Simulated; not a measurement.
Born–Oppenheimer molecular dynamics of C₃H₇FN₂ (13 atoms, charge 0, multiplicity 1). It starts from a relaxed structure.

These are results of RKS PBE0/STO-3G, not measurements.

```
ensemble        : NVT, Langevin thermostat
time step       : 0.5 fs
steps asked     : 249
set temperature : 300 K
friction        : 0.05 /fs
seed            : 940790
```

First frame:

```xyz
13
Properties=species:S:1:pos:R:3
C -0.442 -1.381 -1.480
N 0.246 -0.344 -1.098
C -0.215 0.191 0.287
C 1.007 0.095 1.252
N -0.624 1.639 0.132
F -1.305 -0.512 0.785
H -1.246 -1.842 -0.878
H -0.222 -1.834 -2.459
H 0.763 0.587 2.202
H 1.875 0.589 0.798
H 1.254 -0.958 1.440
H 0.229 2.098 -0.287
H -1.301 1.639 -0.680
```

What does the run give?

All steps were run.

```json
{"steps done": "249", "time covered": "124.5 fs", "mean temperature over the second half": "273 K", "spread of the potential energy over the second half": "6.4 meV per atom", "mean potential energy of the second half above the start": "27.6 meV per atom"}
```

A run of 0.12 ps of so small a system gives no equilibrium averages. Limits of this set-up: minimal basis.

What happens to the structure?

The same pairs are bonded in the first frame and the last. Pairs count as bonded within 1.25 times the sum of covalent radii (0.12 Å more for H–H). This is one draw of velocities; another would differ in detail.

How do temperature and energy run in time?


| time (fs) | T (K) | potential energy less start (eV) |
| --- | --- | --- |
| 0.0 | 277 | 0.000 |
| 10.0 | 174 | 0.230 |
| 20.0 | 217 | 0.228 |
| 30.0 | 258 | 0.248 |
| 40.0 | 274 | 0.325 |
| 50.0 | 259 | 0.615 |
| 60.0 | 184 | 0.467 |
| 70.0 | 209 | 0.339 |
| 80.0 | 307 | 0.348 |
| 90.0 | 317 | 0.430 |
| 100.0 | 245 | 0.338 |
| 110.0 | 319 | 0.395 |
| 120.0 | 280 | 0.271 |

Run time: 11 min on 1 CPU thread of a shared host.
